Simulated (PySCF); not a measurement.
C2HCl2F2 (doublet state).
Structure used (GFN2-xTB), in Å, numbered top down from 1:
```
atom  x, y, z in Å
F1    -1.5845    1.0492   -0.4220
C2    -0.7578    0.0081   -0.4751
F3    -1.4307   -1.1316   -0.4517
C4     0.5737    0.1289    0.0756
Cl5    0.5604   -0.0973    1.9349
Cl6    1.6653   -1.0820   -0.6056
H7     0.9771    1.1295   -0.0832
```

The hyperfine couplings belong to this conformer and change with its torsions.

Identity: `F[C](F)C(Cl)Cl` [radical].

Theory: UKS B3LYP, pcH-1 on C Cl F H, non-relativistic, mean-field spin-orbit, GIAO (PySCF 2.14.0). Geometry: GFN2-xTB, one conformer, isolated molecule. Couplings are sensitive to structure, and on GFN2-xTB geometries they can be far from those on DFT ones. The SCF solution wasn't tested for stability.

(1) Give the principal g shifts and their parts.

(2) What are the electron Larmor frequencies g μB B/h along the three axes at 330 mT?

(3) What effective moment and Curie constant follow for a powder?

(4) In a frozen sample, at which fields do the three g values resonate at 9.5, 34, 94 and 263 GHz (hyperfine left aside), and which band first spreads them over more than twice a line width of 0.5 mT?

Answers

(1) 
| Δg (ppt) | 1 | 2 | 3 |
| --- | --- | --- | --- |
| relativistic mass correction | -0.27 | -0.27 | -0.27 |
| gauge correction | 0.01 | 0.03 | 0.01 |
| orbital Zeeman/spin–orbit | 0.02 | 3.16 | 5.34 |
| total | -0.24 | 2.91 | 5.08 |

So g = 2.00208, 2.00523, 2.00740 and g_iso = 2.00490; the tensor is rhombic: the two nearest values differ by 41 % of g3 − g1. Axes: g1 points within 8° of the C4–Cl5 bond.

(2) 9.2471, 9.2617, 9.2717 GHz for g1, g2 and g3, a range of 24.6 MHz.

(3) With the mean of g² = 4.0196 and S(S+1) = 0.75: μ_eff = √(⟨g²⟩S(S+1)) = 1.736 μB and χT = 0.12505·⟨g²⟩·S(S+1) = 0.377 cm³ K/mol (cgs; spin-Hamiltonian part alone).

(4) 
```csv
band,GHz,B(g3) mT,B(g2) mT,B(g1) mT,spread mT
X,9.5,338.13,338.49,339.02,0.90
Q,34.0,1210.13,1211.44,1213.35,3.22
W,94.0,3345.66,3349.28,3354.56,8.90
J,263.0,9360.74,9370.86,9385.62,24.89
```

The spread grows in proportion to the frequency. Q band is the first where it exceeds 1.0 mT.

Largest spin populations (Mulliken): C2 (+0.77) and Cl5 (+0.14). No atom but C2 exceeds +0.15. The angles at C2 add up to 352.6°, so it is slightly pyramidal.

The HOMO–LUMO gaps are 5.76 eV among the α and 5.54 eV among the β orbitals.

Time and hardware: the PySCF run behind this (7 atoms in its input) took 30 s of wall time on one thread of Arm Neoverse V2, with a peak memory of 0.68 GiB. The host was shared with other jobs.
